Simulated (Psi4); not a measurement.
# OH− (hydroxide): PBE0/aug-cc-pVTZ (sweep point 2)

Aim: the vertical ionisation energy of OH− (hydroxide) at PBE0/aug-cc-pVTZ (sweep point 2), from 2 runs. 

The results are computed with Psi4 1.11.

**1. The structure to begin with**

OH− has 2 atoms, charge -1, and is taken as a singlet. As SMILES, `[OH-]`. The shape is that of a PBE0-D4/def2-TZVPD optimisation.

Bond lengths: O1–H2 0.964 Å.

**2. A single-point energy at PBE0/aug-cc-pVTZ (sweep point 2)**

File job.dat:

```
memory 1600 MB

molecule m {
  -1 1
  O      0.411800    -0.131800     0.212500
  H     -0.411800     0.131800    -0.212500
  units angstrom
  symmetry c1
}

set basis aug-cc-pVTZ
set puream true
set scf_type pk
set dft_radial_points 99
set dft_spherical_points 590

energy('pbe0')
```

Started as:

```console
psi4 -n 1 job.dat job.out
```

job.out, cut to the lines that bear on the results:

```text
[...]
  Running in c1 symmetry.
[...]
  Nuclear repulsion =    4.393567039872164
[...]
  Multiplicity = 1
[...]
  Nalpha       = 5
  Nbeta        = 5
[...]
    Number of basis functions: 69
[...]
   @RKS iter   1:   -75.40159886483715   -1.66069e-01   1.32939e-02 ADIIS/DIIS
[...]
   @RKS iter   9:   -75.74448564378297   -1.84770e-08   1.87234e-07 DIIS
[...]
    Orbital Energies [Eh]
    ---------------------
    Doubly Occupied:
       1A    -18.850827     2A     -0.620175     3A     -0.107732
       4A      0.030746     5A      0.030746
[...]
  @RKS Final Energy:   -75.74448564378297
   => Energetics <=
    Nuclear Repulsion Energy =              4.3935670398721642
    One-Electron Energy =                -116.3500988181713325
    Two-Electron Energy =                  43.0716401367685862
    DFT Exchange-Correlation Energy =      -6.8595940022523791
    Empirical Dispersion Energy =           0.0000000000000000
    VV10 Nonlocal Energy =                  0.0000000000000000
    Total Energy =                        -75.7444856437829515
[...]
 Multipole Moments:
 ------------------------------------------------------------------------------------
     Multipole            Electronic (a.u.)      Nuclear  (a.u.)        Total (a.u.)
 ------------------------------------------------------------------------------------
 L = 1.  Multiply by 2.5417464519 to convert [e a0] to [Debye]
 Dipole X            :         -0.0000000           -0.0000000           -0.0000000
 Dipole Y            :         -0.0000000           -0.0000000           -0.0000000
 Dipole Z            :          0.3973941           -0.8494811           -0.4520870
 Magnitude           :                                                    0.4520870
[...]
```

Run time: 4.2 s. Hardware: 1 thread of Intel Xeon Platinum 8488C (Sapphire Rapids), shared host; peak memory 0.49 GiB.

**3. Doublet neutral OH**

File job.inp:

```
memory 1600 MB

molecule molecule1 {
  0 2
  O      0.411800    -0.131800     0.212500
  H     -0.411800     0.131800    -0.212500
  symmetry c1
}

set {
  basis aug-cc-pVTZ
  reference uks
  puream true
  scf_type pk
  dft_radial_points 99
  dft_spherical_points 590
  maxiter 150
}

e_tot = energy('pbe0')
```

Started as:

```console
psi4 -n 1 job.inp job.out
```

job.out, cut to the lines that bear on the results:

```text
[...]
  Running in c1 symmetry.
[...]
  Nuclear repulsion =    4.393567039872164
[...]
  Multiplicity = 2
[...]
  Nalpha       = 5
  Nbeta        = 4
[...]
    Number of basis functions: 69
[...]
   @UKS iter   1:   -75.63902326897781   -4.03493e-01   5.17443e-03 ADIIS/DIIS
[...]
   @UKS iter   7:   -75.68557813812066   -2.03566e-08   4.85013e-07 DIIS
[...]
   @S^2 Observed:                7.528998200E-01
[...]
    Orbital Energies [Eh]
    ---------------------
    Alpha Occupied:
       1A    -19.286738     2A     -1.057791     3A     -0.501290
       4A     -0.445531     5A     -0.366767
    Alpha Virtual:
       6A     -0.008232     7A      0.085626     8A      0.101199
       9A      0.109477    10A      0.121943    11A      0.192424
      12A      0.209032    13A      0.213845    14A      0.332934
      15A      0.504216    16A      0.509794    17A      0.520332
      18A      0.599409    19A      0.612183    20A      0.704692
      21A      0.732680    22A      0.751311    23A      0.776549
      24A      0.826615    25A      0.827217    26A      0.850287
[...]
  @UKS Final Energy:   -75.68557813812066
   => Energetics <=
    Nuclear Repulsion Energy =              4.3935670398721642
    One-Electron Energy =                -112.6834914550544369
    Two-Electron Energy =                  39.2778915246998395
    DFT Exchange-Correlation Energy =      -6.6735452476382360
    Empirical Dispersion Energy =           0.0000000000000000
    VV10 Nonlocal Energy =                  0.0000000000000000
    Total Energy =                        -75.6855781381206612
[...]
 Multipole Moments:
 ------------------------------------------------------------------------------------
     Multipole            Electronic (a.u.)      Nuclear  (a.u.)        Total (a.u.)
 ------------------------------------------------------------------------------------
 L = 1.  Multiply by 2.5417464519 to convert [e a0] to [Debye]
 Dipole X            :         -0.0000000           -0.0000000           -0.0000000
 Dipole Y            :         -0.0000000           -0.0000000           -0.0000000
 Dipole Z            :          0.2015119           -0.8494811           -0.6479692
 Magnitude           :                                                    0.6479692
[...]
```

Run time: 4.5 s. Hardware: 1 thread of Intel Xeon Platinum 8488C (Sapphire Rapids), shared host; peak memory 0.49 GiB.

**4. Outcome**

Level: PBE0/aug-cc-pVTZ (sweep point 2).

| quantity | value |
| --- | --- |
| singlet OH−: total energy | -75.74449 Eh |
| singlet OH−: HOMO energy | 0.84 eV |
| singlet OH−: LUMO energy | 4.05 eV |
| singlet OH−: HOMO–LUMO gap (to an unbound level, set by the basis) | 3.21 eV |
| doublet neutral OH: total energy | -75.68558 Eh |
| doublet neutral OH: dipole moment | 1.65 D |
| doublet neutral OH: HOMO energy (highest over α and β) | -9.25 eV |
| doublet neutral OH: LUMO energy (lowest over α and β) | -4.32 eV |
| doublet neutral OH: ⟨S²⟩ | 0.753 |
| vertical detachment energy (to the doublet neutral) | 1.603 eV |

**Reading.** The vertical ionisation energy comes to 1.60 eV (37 kcal/mol). −ε(HOMO) before ionisation, -0.84 eV, is 2.44 eV below this ionisation energy. The HOMO (singlet OH−) lies at positive energy, 0.84 eV; only total energies tell whether the electron is bound.
